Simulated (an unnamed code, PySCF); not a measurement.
Molecule: ammonia borane, sum formula BNH$_{6}$, net charge 0, singlet state. 
Structure (B3LYP-D3(BJ)/def2-TZVP (unnamed code) minimum search):
```xyz
8

B     -0.9205     0.1288    -0.0265
N      0.7210    -0.1009     0.0208
H     -1.3171    -0.6321    -0.8771
H     -1.0639     1.2934    -0.3145
H     -1.3056    -0.1454     1.0853
H      0.9465    -1.0627     0.2580
H      1.1524     0.5023     0.7152
H      1.1430     0.1067    -0.8798
```
Charge 0, spin multiplicity 1.


Quantity: enthalpy of formation at 298 K (from the atomisation energy, B3LYP-D3(BJ)/def2-TZVP harmonic zero-point and thermal terms from PySCF, and the atoms' enthalpies of formation in the G2/97 table, which holds older values for B and Si; no spin-orbit terms, and no core term in the frozen-core levels), in kcal/mol. Valence correlation only, unless marked. Open shells are spin-unrestricted. Spin-orbit coupling is left out. No relativistic terms. The coupled-cluster limit lacks core correlation, which all-electron functionals hold. CBS marks a two-point X^-3 extrapolation of the correlation energy; Hartree-Fock from the larger set. [CCSD(T)-MP2]/basis is that difference in the basis named.

```json
[
 {"level": "HF/def2-TZVPD", "program": "PySCF", "enthalpy of formation at 298 K (kcal/mol)": "146.9"},
 {"level": "HF/cc-pVQZ", "program": "unnamed code", "enthalpy of formation at 298 K (kcal/mol)": "144.5"}
]
```

Task: Predict the RI-MP2/CBS(aug-cc-pVTZ,aug-cc-pVQZ)+[CCSD(T)-MP2]/aug-cc-pVTZ result (unnamed code).

Result: -13.4 kcal/mol
